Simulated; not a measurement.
Molecule: C4H14Si2 (charge 0, singlet). SMILES: C[Si](C)(C)C[SiH3]
Structure (B3LYP-D3(BJ)/def2-TZVP minimum search):
```xyz
20

C     -2.2937     0.8242    -0.7750
Si    -0.8019     0.0407     0.0566
C     -0.7062     0.6185     1.8411
C     -0.9671    -1.8294     0.0035
C      0.7578     0.5656    -0.8645
Si     2.3845    -0.0893    -0.2111
H     -2.2255     1.9146    -0.7622
H     -2.3757     0.5085    -1.8177
H     -3.2201     0.5429    -0.2683
H     -1.6233     0.3683     2.3796
H      0.1279     0.1532     2.3702
H     -0.5720     1.7013     1.8996
H     -0.1340    -2.3210     0.5099
H     -0.9909    -2.1953    -1.0258
H     -1.8901    -2.1513     0.4914
H      0.6614     0.2585    -1.9114
H      0.8065     1.6598    -0.8670
H      2.4026    -1.5726    -0.2371
H      3.5310     0.3946    -1.0204
H      2.6010     0.3452     1.1908
```


Property: enthalpy of formation at 298 K (from the atomisation energy, B3LYP-D3(BJ)/def2-TZVP harmonic zero-point and thermal terms from the program, and the atoms' enthalpies of formation in the G2/97 table, which holds older values for B and Si; no spin-orbit terms, and no core term in the frozen-core levels), in eV. Valence correlation only, unless marked. Open shells are spin-unrestricted. Spin-orbit coupling is left out. Non-relativistic. The coupled-cluster limit lacks core correlation, which all-electron functionals hold. CBS(X,Y): correlation extrapolated as X^-3; Hartree-Fock from the larger set. [CCSD(T)-MP2]/basis is that difference in the basis named.

| level | program | enthalpy of formation at 298 K (eV) |
|---|---|---|
| BLYP-D4/def2-TZVPD | unnamed code + dftd4 | -1.13 |
| BHLYP-D3(BJ)/def2-TZVPD | unnamed code + dftd3 | -0.91 |
| CAM-B3LYP/def2-TZVPD | unnamed code | -1.71 |
| RI-MP2/CBS(aug-cc-pV(T+d)Z,aug-cc-pV(Q+d)Z) | unnamed code | -2.21 |
| SCS-MP2/aug-cc-pV(D+d)Z | unnamed code | 2.50 |

Task: Predict the RI-MP2/CBS(aug-cc-pV(T+d)Z,aug-cc-pV(Q+d)Z)+[CCSD(T)-MP2]/aug-cc-pV(T+d)Z result.

Result: -2.03 eV
